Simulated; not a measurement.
## AlH3SSi, SMILES [AlH]1[SiH2][S]1: the energy of protonation at one site, step by step

With the DFT code, driven from Python.

Notebook, run cell by cell (the value of a cell's last expression is shown):

**Cell 1**
```python
import dft as az
import numpy as np
```

**Cell 2**
```python
BASIS_SET = "def2-SVP"
XC = "r2SCAN"
NET_CHARGE = 1
FMAX = 0.01

molecule = (
    az.Crystal.molecule()
    .atom("Al", (-1.2118, -0.6658, -0.3347))
    .atom("Si", (0.7725, 0.2666, 0.412))
    .atom("S", (-0.8488, 1.6168, -0.0197))
    .atom("H", (-1.5823, -1.7807, -1.3619))
    .atom("H", (1.8645, 0.3472, -0.5923))
    .atom("H", (1.0481, 0.1518, 1.8505))
)

model = (
    molecule.calculation()
    .basis(gaussian=BASIS_SET)
    .functional(XC)
)
symbols = [site.symbol for site in molecule.cartesian_sites]
start = np.array([site.position_ang for site in molecule.cartesian_sites], dtype=float)
summary = model.relax(force_tolerance=0.01, max_steps=100).run().report
end = np.array(summary["positions_ang"])
```

**Cell 3**
```python
# put the proton on the side away from the neighbours, slightly off axis
away = sum((end[2] - end[j]) / np.linalg.norm(end[2] - end[j]) for j in [0, 1]) + np.array([0.15, 0.1, -0.2])
proton = end[2] + 1.4 * away / np.linalg.norm(away)
acid = az.Crystal.molecule()
for symbol, place in zip(symbols, end):
    acid = acid.atom(symbol, place.tolist())
acid = acid.atom("H", proton.tolist())
protonated = (
    acid.calculation()
    .basis(gaussian=BASIS_SET)
    .functional(XC)
    .charge(NET_CHARGE)
    .relax(force_tolerance=FMAX, max_steps=80)
)
after = protonated.run().report
xyz = np.array(after["positions_ang"])
reach = np.linalg.norm(xyz[:-1] - xyz[-1], axis=1)
print(f"base {summary['free_energy_ev']:.5f} eV, protonated {after['free_energy_ev']:.5f} eV")
print(f"the proton ends {reach.min():.3f} A from {symbols[reach.argmin()]}{reach.argmin()}")
print(f"electronic proton affinity {(summary['free_energy_ev'] - after['free_energy_ev']):.3f} eV")
```
Output:
```text
base -25349.31774 eV, protonated -25357.63148 eV
the proton ends 1.360 A from S2
electronic proton affinity 8.314 eV
```

Total energies depend on the basis set; only differences at equal settings carry meaning. The proton is put on one chosen atom, which needn't be the most basic site, so the molecule's proton affinity can be higher; the ends are stationary points, not checked by frequencies, and zero-point and thermal terms count only where printed. It ran for 99 s on 1 thread of Arm Neoverse V1, with other jobs on the host, peak memory 0.22 GiB.
